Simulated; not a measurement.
```yaml
crystal:
  periodic: [false, false, false]
  atoms:
    - {symbol: C, position_ang: [0.427072, -1.508561, 1.774990]}
    - {symbol: C, position_ang: [1.101899, -0.402255, 1.472606]}
    - {symbol: O, position_ang: [0.969313, 0.412855, 0.414069]}
    - {symbol: C, position_ang: [-0.027988, 0.107781, -0.560561]}
    - {symbol: C, position_ang: [0.401762, 0.794655, -1.835959]}
    - {symbol: C, position_ang: [-1.391923, 0.568177, -0.085727]}
    - {symbol: H, position_ang: [-0.380421, -1.908585, 1.177665]}
    - {symbol: H, position_ang: [0.699195, -2.046267, 2.672365]}
    - {symbol: H, position_ang: [1.896855, -0.040700, 2.117376]}
    - {symbol: H, position_ang: [-0.031058, -0.977932, -0.718216]}
    - {symbol: H, position_ang: [1.383835, 0.441143, -2.153701]}
    - {symbol: H, position_ang: [-0.315874, 0.593668, -2.633963]}
    - {symbol: H, position_ang: [0.455804, 1.875253, -1.684468]}
    - {symbol: H, position_ang: [-2.158004, 0.296153, -0.815400]}
    - {symbol: H, position_ang: [-1.654665, 0.117601, 0.871919]}
    - {symbol: H, position_ang: [-1.398600, 1.654512, 0.031305]}
basis:
  gaussian: {orbitals: STO-3G}
total_charge: -1
magnetization: {spin_polarized: true, initial_magnetization: 2}
hamiltonian: {xc: {name: r2SCAN0}}
accuracy: high
scf: {lower_state_search: light}
```

```sh
$ dft run in.yaml --threads 2 --pin off --events-out ev --progress --plain --max-ram 22528MiB --backend cpu
```

Shortened log:

```
Error: a molecule whose nuclei and cores have a total charge of 48 cannot have a net charge of -1 together with 2 unpaired electrons
```

In this input the number of unpaired electrons doesn't fit the electron count. The program refused the input.
